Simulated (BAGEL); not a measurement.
# quartet SiNH4 at 3 levels

We compute a comparison of 3 runs (ROHF/def2-TZVP, UHF/def2-TZVP, FCI/STO-3G) of quartet SiNH4. 

The results are computed with BAGEL 1.2.2.

1 further run of the same task is left out (it didn't finish).

## (1) The molecule

The species is SiNH4 (6 atoms), meant as a quartet with charge 0. As SMILES of the parent species, `[NH][SiH3]`. Geometry: relaxed at PBE0-D4/def2-TZVP. That shape belongs to the parent species and isn't relaxed for this state.

Bond lengths: N1–Si2 1.753 Å, N1–H3 1.023 Å, Si2–H4 1.491 Å, Si2–H5 1.491 Å, Si2–H6 1.481 Å. Angles: N1–Si2–H4 110.8°, N1–Si2–H5 109.1°, N1–Si2–H6 109.3°, Si2–N1–H3 111.9°, H4–Si2–H5 108.6°, H4–Si2–H6 109.5°, H5–Si2–H6 109.5°.

## (2) A single-point energy at ROHF/def2-TZVP (density fitting with qzvpp-jkfit) (run 1)

File hf.json:

```json
{ "bagel": [

{
  "title": "molecule",
  "basis": "def2-tzvp.json",
  "df_basis": "qzvpp-jkfit",
  "angstrom": true,
  "geometry": [
    { "atom": "N", "xyz": [       0.592100,      -0.835200,       0.909500 ] },
    { "atom": "Si", "xyz": [      -0.203700,       0.347600,      -0.110000 ] },
    { "atom": "H", "xyz": [       0.922800,      -1.640700,       0.372700 ] },
    { "atom": "H", "xyz": [      -1.310600,      -0.282300,      -0.885500 ] },
    { "atom": "H", "xyz": [       0.789500,       0.911800,      -1.068900 ] },
    { "atom": "H", "xyz": [      -0.748100,       1.434800,       0.736200 ] }
  ]
},

{
  "title": "rohf",
  "nopen": 3
},

{
  "title": "print",
  "file": "orbitals.molden",
  "orbitals": true
}

]}
```

The basis set def2-TZVP is read from a file made from the Basis Set Exchange's data (not shown).

Run with:

```sh
$ BAGEL_NUM_THREADS=1 BAGEL hf.json > hf.out
```

Output:

```text
* using 1 threads per process

  ===============================================================
  ===============================================================

  *** Geometry ***

  { "atom" : "N", "xyz" : [      1.118907,     -1.578299,      1.718706 ] },
  { "atom" : "Si", "xyz" : [     -0.384937,      0.656869,     -0.207870 ] },
  { "atom" : "H", "xyz" : [      1.743839,     -3.100474,      0.704301 ] },
  { "atom" : "H", "xyz" : [     -2.476675,     -0.533470,     -1.673352 ] },
  { "atom" : "H", "xyz" : [      1.491939,      1.723052,     -2.019928 ] },
  { "atom" : "H", "xyz" : [     -1.413704,      2.711379,      1.391216 ] },

  Number of auxiliary basis functions:      277

  Since a DF basis is specified, we compute 2- and 3-index integrals:
    o Being stored without compression. Storage requirement is 0.019 GB

  Number of basis functions:       92
  Number of electrons      :       25

    * METHOD: MOLECULE                             0.08

  *** Open-shell HF ***

  === Nuclear Repulsion ===
    56.6744251135

      * DIIS with orbital gradients will be used.

  === ROHF iteration (def2-tzvp.json) ===
      0       -345.18421317          0.04044042           0.05
      1       -345.23506884          0.04256423           0.05
      2       -345.25491088          0.04076521           0.05
      3       -345.43695900          0.00726537           0.05
      4       -345.46254784          0.00368109           0.05
      5       -345.47299421          0.00231212           0.05
      6       -345.47526631          0.00122832           0.05
      7       -345.47655841          0.00079031           0.05
      8       -345.47724614          0.00058982           0.05
      9       -345.47770947          0.00027953           0.05
     10       -345.47783271          0.00014155           0.05
     11       -345.47787664          0.00008937           0.05
     12       -345.47788594          0.00004499           0.05
     13       -345.47789666          0.00002453           0.05
     14       -345.47789711          0.00001305           0.05
     15       -345.47789669          0.00000621           0.05
     16       -345.47789663          0.00000185           0.05
     17       -345.47789735          0.00000060           0.05
     18       -345.47789760          0.00000032           0.05
     19       -345.47789766          0.00000017           0.05
     20       -345.47789767          0.00000008           0.05
     21       -345.47789766          0.00000004           0.05
     22       -345.47789766          0.00000002           0.05
     23       -345.47789766          0.00000001           0.05
    * SCF iteration converged.

    * S^2 (ROHF) is 3.7500

    * Permanent dipole moment:
           (    0.120941,    -0.419781,    -0.663879) a.u.

    * METHOD: ROHF                                 1.29

    * METHOD: PRINT                                0.01

  ===============================================================
```

Wall time 1.6 s (1 thread of Arm Neoverse V2, shared host).

## (3) The energy at UHF/def2-TZVP (density fitting with qzvpp-jkfit) (run 2)

File input.json:

```json
{ "bagel": [

{
  "title": "molecule",
  "basis": "def2-tzvp.json",
  "df_basis": "qzvpp-jkfit",
  "angstrom": true,
  "geometry": [
    { "atom": "N", "xyz": [       0.592100,      -0.835200,       0.909500 ] },
    { "atom": "Si", "xyz": [      -0.203700,       0.347600,      -0.110000 ] },
    { "atom": "H", "xyz": [       0.922800,      -1.640700,       0.372700 ] },
    { "atom": "H", "xyz": [      -1.310600,      -0.282300,      -0.885500 ] },
    { "atom": "H", "xyz": [       0.789500,       0.911800,      -1.068900 ] },
    { "atom": "H", "xyz": [      -0.748100,       1.434800,       0.736200 ] }
  ]
},

{
  "title": "uhf",
  "charge": 0,
  "nopen": 3
},

{
  "title": "print",
  "file": "orbitals.molden",
  "orbitals": true
}

]}
```

The basis set def2-TZVP is read from a file made from the Basis Set Exchange's data (not shown).

Run with:

```sh
$ BAGEL_NUM_THREADS=1 BAGEL input.json > input.out
```

Output:

```text
* using 1 threads per process

  ===============================================================
  ===============================================================

  *** Geometry ***

  { "atom" : "N", "xyz" : [      1.118907,     -1.578299,      1.718706 ] },
  { "atom" : "Si", "xyz" : [     -0.384937,      0.656869,     -0.207870 ] },
  { "atom" : "H", "xyz" : [      1.743839,     -3.100474,      0.704301 ] },
  { "atom" : "H", "xyz" : [     -2.476675,     -0.533470,     -1.673352 ] },
  { "atom" : "H", "xyz" : [      1.491939,      1.723052,     -2.019928 ] },
  { "atom" : "H", "xyz" : [     -1.413704,      2.711379,      1.391216 ] },

  Number of auxiliary basis functions:      277

  Since a DF basis is specified, we compute 2- and 3-index integrals:
    o Being stored without compression. Storage requirement is 0.019 GB

  Number of basis functions:       92
  Number of electrons      :       25

    * METHOD: MOLECULE                             0.08

  *** Open-shell HF ***

  === Nuclear Repulsion ===
    56.6744251135

      * DIIS with orbital gradients will be used.

  === UHF iteration (def2-tzvp.json) ===
      0       -345.18421317          0.04044042           0.05
      1       -345.27659152          0.03945914           0.05
      2       -345.33658007          0.03225343           0.05
      3       -345.45262032          0.00553292           0.05
      4       -345.47291798          0.00284503           0.05
      5       -345.48141892          0.00179736           0.05
      6       -345.48328206          0.00095013           0.05
      7       -345.48485655          0.00075390           0.05
      8       -345.48525898          0.00036340           0.05
      9       -345.48556051          0.00020546           0.05
     10       -345.48563501          0.00011340           0.05
     11       -345.48566177          0.00006565           0.05
     12       -345.48566852          0.00003663           0.05
     13       -345.48567011          0.00001718           0.05
     14       -345.48567054          0.00000694           0.05
     15       -345.48567063          0.00000300           0.05
     16       -345.48567066          0.00000148           0.05
     17       -345.48567067          0.00000067           0.05
     18       -345.48567067          0.00000037           0.05
     19       -345.48567067          0.00000014           0.05
     20       -345.48567067          0.00000007           0.05
     21       -345.48567067          0.00000003           0.05
     22       -345.48567067          0.00000002           0.05
     23       -345.48567067          0.00000001           0.05
    * SCF iteration converged.

    * S^2 (UHF) is 3.7666

    * Permanent dipole moment:
           (    0.090999,    -0.370193,    -0.686450) a.u.

    * METHOD: UHF                                  1.24

    * METHOD: PRINT                                0.01

  ===============================================================
```

It took 1.5 s on 1 thread of Arm Neoverse V2, shared host.

## (4) A single-point energy at FCI/STO-3G (density fitting with qzvpp-jkfit) (run 3)

File job.json:

```json
{ "bagel": [

{
  "title": "molecule",
  "basis": "sto-3g",
  "df_basis": "qzvpp-jkfit",
  "angstrom": "true",
  "geometry": [
    { "atom": "N", "xyz": [       0.592100,      -0.835200,       0.909500 ] },
    { "atom": "Si", "xyz": [      -0.203700,       0.347600,      -0.110000 ] },
    { "atom": "H", "xyz": [       0.922800,      -1.640700,       0.372700 ] },
    { "atom": "H", "xyz": [      -1.310600,      -0.282300,      -0.885500 ] },
    { "atom": "H", "xyz": [       0.789500,       0.911800,      -1.068900 ] },
    { "atom": "H", "xyz": [      -0.748100,       1.434800,       0.736200 ] }
  ]
},

{ "title": "hf", "charge": 1 },

{ "title": "fci", "nstate": 1, "ncore": 6, "nspin": 3 }

]}
```

Run with:

```sh
$ BAGEL_NUM_THREADS=1 BAGEL job.json > job.out
```

Output:

```text
* using 1 threads per process

  ===============================================================
  ===============================================================

  *** Geometry ***

  { "atom" : "N", "xyz" : [      1.118907,     -1.578299,      1.718706 ] },
  { "atom" : "Si", "xyz" : [     -0.384937,      0.656869,     -0.207870 ] },
  { "atom" : "H", "xyz" : [      1.743839,     -3.100474,      0.704301 ] },
  { "atom" : "H", "xyz" : [     -2.476675,     -0.533470,     -1.673352 ] },
  { "atom" : "H", "xyz" : [      1.491939,      1.723052,     -2.019928 ] },
  { "atom" : "H", "xyz" : [     -1.413704,      2.711379,      1.391216 ] },

  Number of auxiliary basis functions:      277

  Since a DF basis is specified, we compute 2- and 3-index integrals:
    o Being stored without compression. Storage requirement is 0.001 GB

  Number of basis functions:       18
  Number of electrons      :       25

    * METHOD: MOLECULE                             0.04

  *** RHF ***

  === Nuclear Repulsion ===
    56.6744251135

[... 8 lines left out ...]
    * SCF iteration converged.
[... 1 line left out ...]
    * Permanent dipole moment:
[... 57 lines left out ...]
     * ci vector, state   0, <S^2> = 3.7500
       222a22aa....     0.7796312555
       22a222aa....     0.3915545125
       22222aaa....     0.3186055478
       2a2222aa....     0.1427986449
       222aa22a....     0.0726638571
       a22222aa....     0.0542411966
       222a22.a..a.     0.0507847774

    * METHOD: FCI                                 19.91

  ===============================================================
```

Wall time 20 s (1 thread of Arm Neoverse V2, shared host); peak memory 0.64 GiB.

## (5) All runs side by side

| run | level | start charge | start multiplicity | energy (Eh) | dipole moment (D) | ⟨S²⟩ | wall time |
| --- | --- | --- | --- | --- | --- | --- | --- |
| 1 | ROHF/def2-TZVP (density fitting with qzvpp-jkfit) | – | – | -345.477898 | 2.02 | 3.750 | 1.6 s |
| 2 | UHF/def2-TZVP (density fitting with qzvpp-jkfit) | – | – | -345.485671 | 2.00 | 3.767 | 1.5 s |
| 3 | FCI/STO-3G (density fitting with qzvpp-jkfit) | 1 | 1 | -341.368606 | – | – | 20 s |

## (6) Summary of results

| quantity | value |
| --- | --- |
| run 3: total energy | -341.36861 Eh |

**Reading.** In run 3 the basis is minimal, so the values are rough. All runs together took 24 s, the longest 20 s.
